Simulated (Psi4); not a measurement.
# PBE0/def2-TZVPP run of H2S2 (SMILES SS)

Aim: the energy change on altering one bond length of H2S2 at PBE0/def2-TZVPP, from 2 runs. The job is set up through a Python script.

The calculation is run with Psi4 1.11.

1 further run of the same task is left out (it didn't finish).

**1. The system as given**

H2S2: 4 atoms, total charge 0, spin state singlet. As SMILES, `SS`. Geometry: relaxed at PBE0-D4/def2-TZVP.

Bond lengths: S1–S2 2.046 Å, S1–H3 1.347 Å, S2–H4 1.347 Å. Angles: S1–S2–H4 98.6°, S2–S1–H3 98.6°.

**2. A single-point energy at PBE0/def2-TZVPP**

Contents of run.py:

```python
import psi4

psi4.set_memory('2200 MB')
psi4.set_num_threads(1)
psi4.core.set_output_file('h2s2.out', False)

molecule = psi4.geometry("""
S      0.784480    -0.789210     0.166690
S      0.060220     1.121560     0.067360
H     -0.225420    -1.352590     0.856880
H     -0.619290     1.020250    -1.090950
units angstrom
symmetry c1
""")

psi4.set_options({
    'basis': 'def2-TZVPP',
    'puream': True,
    'e_convergence': 1e-09,
    'd_convergence': 1e-08,
    'scf_type': 'pk',
    'dft_radial_points': 99,
    'dft_spherical_points': 590,
})

E, wfn = psi4.energy("PBE0", return_wfn=True)
psi4.oeprop(wfn, "WIBERG_LOWDIN_INDICES", "LOWDIN_CHARGES", "DIPOLE", title="PBE0")
print('E =', round(E, 9))
```

Command:

```bash
$ python run.py
```

h2s2.out:

```text
[...]
  Running in c1 symmetry.
[...]
  Nuclear repulsion =   85.443143382187586
[...]
  Multiplicity = 1
[...]
  Nalpha       = 17
  Nbeta        = 17
[...]
    Number of basis functions: 112
[...]
   @RKS iter   1:  -797.28264509066184   -1.21398e-01   4.11644e-03 DIIS/ADIIS
[...]
   @RKS iter  10:  -797.33275618449784   -2.38742e-12   3.02530e-09 DIIS
[...]
    Orbital Energies [Eh]
    ---------------------
    Doubly Occupied:
       1A    -89.052161     2A    -89.052160     3A     -8.029899
       4A     -8.029815     5A     -5.967282     6A     -5.967022
       7A     -5.963218     8A     -5.963164     9A     -5.957349
      10A     -5.957349    11A     -0.830689    12A     -0.687652
      13A     -0.470625    14A     -0.422448    15A     -0.372808
      16A     -0.277717    17A     -0.276468
[...]
  @RKS Final Energy:  -797.33275618449784
   => Energetics <=
    Nuclear Repulsion Energy =             85.4431433821875856
    One-Electron Energy =               -1271.3043948868553343
    Two-Electron Energy =                 427.6849413121480552
    DFT Exchange-Correlation Energy =     -39.1564459919782522
    Empirical Dispersion Energy =           0.0000000000000000
    VV10 Nonlocal Energy =                  0.0000000000000000
    Total Energy =                       -797.3327561844978391
[...]
 Multipole Moments:
 ------------------------------------------------------------------------------------
     Multipole            Electronic (a.u.)      Nuclear  (a.u.)        Total (a.u.)
 ------------------------------------------------------------------------------------
 L = 1.  Multiply by 2.5417464519 to convert [e a0] to [Debye]
 Dipole X            :          1.0955511           -1.5340099           -0.4384588
 Dipole Y            :          0.4310387           -0.6035486           -0.1725099
 Dipole Z            :          0.3035691           -0.4250601           -0.1214910
 Magnitude           :                                                    0.4865859
[...]
```

The script printed:

```text
E = -797.332756184
```

Run time: 8.4 s. Hardware: 1 thread of Intel Xeon 6975P-C (Granite Rapids), shared host; peak memory 0.8 GiB.

**3. The distorted shape: energy and forces at PBE0/def2-TZVPP**

Contents of h2s2.py:

```python
import psi4

psi4.set_memory(2200000000)
psi4.set_num_threads(1)
psi4.set_output_file('run.log', False)

geom = psi4.geometry("""
0 1
S      2.50971125    -1.33823412     2.06608859
S      1.14105821     2.27259787     1.87838210
H      0.60127684    -2.40286803     3.37035867
H     -1.17028849     1.92799308    -2.06159672
units au
symmetry c1
""")

psi4.set_options({
    'basis': 'def2-TZVPP',
    'puream': True,
    'e_convergence': 1e-09,
    'd_convergence': 1e-08,
    'scf_type': 'pk',
    'dft_radial_points': 99,
    'dft_spherical_points': 590,
})

e = psi4.gradient("PBE0")
print('gradient / Eh bohr^-1')
print(e.np.round(6))
```

Command:

```bash
$ python h2s2.py
```

run.log:

```text
[...]
  Running in c1 symmetry.
[...]
  Nuclear repulsion =   81.868102920089342
[...]
  Multiplicity = 1
[...]
  Nalpha       = 17
  Nbeta        = 17
[...]
    Number of basis functions: 112
[...]
   @RKS iter   1:  -797.08129333492764   -1.79224e-01   4.70984e-03 ADIIS/DIIS
[...]
   @RKS iter  13:  -797.21098750158478   -5.35465e-11   4.55332e-09 DIIS
[...]
    Orbital Energies [Eh]
    ---------------------
    Doubly Occupied:
       1A    -89.079563     2A    -89.077306     3A     -8.053708
       4A     -8.051559     5A     -5.990217     6A     -5.988482
       7A     -5.986975     8A     -5.986561     9A     -5.982695
      10A     -5.977890    11A     -0.830579    12A     -0.667225
      13A     -0.458188    14A     -0.388539    15A     -0.361834
      16A     -0.277691    17A     -0.267303
[...]
  @RKS Final Energy:  -797.21098750158478
   => Energetics <=
    Nuclear Repulsion Energy =             81.8681029200893420
    One-Electron Energy =               -1263.7046214164354296
    Two-Electron Energy =                 423.6502981435115771
    DFT Exchange-Correlation Energy =     -39.0247671487502359
    Empirical Dispersion Energy =           0.0000000000000000
    VV10 Nonlocal Energy =                  0.0000000000000000
    Total Energy =                       -797.2109875015847820
[...]
 Multipole Moments:
 ------------------------------------------------------------------------------------
     Multipole            Electronic (a.u.)      Nuclear  (a.u.)        Total (a.u.)
 ------------------------------------------------------------------------------------
 L = 1.  Multiply by 2.5417464519 to convert [e a0] to [Debye]
 Dipole X            :          1.9060154           -2.0276087           -0.1215934
 Dipole Y            :          0.1860820           -0.6771405           -0.4910585
 Dipole Z            :          1.5157339           -1.2664605            0.2492734
 Magnitude           :                                                    0.5639686
[...]
  -Total Gradient:
     Atom            X                  Y                   Z
    ------   -----------------  -----------------  -----------------
       1        0.006203097170    -0.023041189493    -0.002483515484
       2        0.016886622484     0.029162680887     0.044754798231
       3        0.000323075656     0.000872831689    -0.000231259011
       4       -0.023413338177    -0.006995042480    -0.042040132393
[...]
```

Standard output:

```text
gradient / Eh bohr^-1
[[ 0.006203 -0.023041 -0.002484]
 [ 0.016887  0.029163  0.044755]
 [ 0.000323  0.000873 -0.000231]
 [-0.023413 -0.006995 -0.04204 ]]
```

Wall time 13 s (1 thread of Intel Xeon 6975P-C (Granite Rapids), shared host); peak memory 0.79 GiB.

**4. What came out**

At PBE0/def2-TZVPP:

```
                                                         quantity          value
                                        first shape: total energy  -797.33276 Eh
                                       first shape: dipole moment         1.24 D
                                         first shape: HOMO energy       -7.52 eV
                                         first shape: LUMO energy       -0.89 eV
                                       first shape: HOMO–LUMO gap        6.63 eV
                                    distorted shape: total energy  -797.21099 Eh
                                   distorted shape: dipole moment         1.43 D
                                     distorted shape: HOMO energy       -7.27 eV
                                     distorted shape: LUMO energy       -3.98 eV
                                   distorted shape: HOMO–LUMO gap        3.29 eV
                        distorted shape: largest force on an atom     2.881 eV/Å
energy change with the S2–H4 bond stretched from 1.347 to 2.424 Å       3.313 eV
```

What this shows: One bond (distorted shape) is far stretched, which a spin-restricted single reference describes badly; a broken-symmetry solution may lie lower. With the S2–H4 bond stretched from 1.347 to 2.424 Å the energy rises by 3.31 eV (320 kJ/mol). A restricted reference can't describe the breaking bond well at this length.
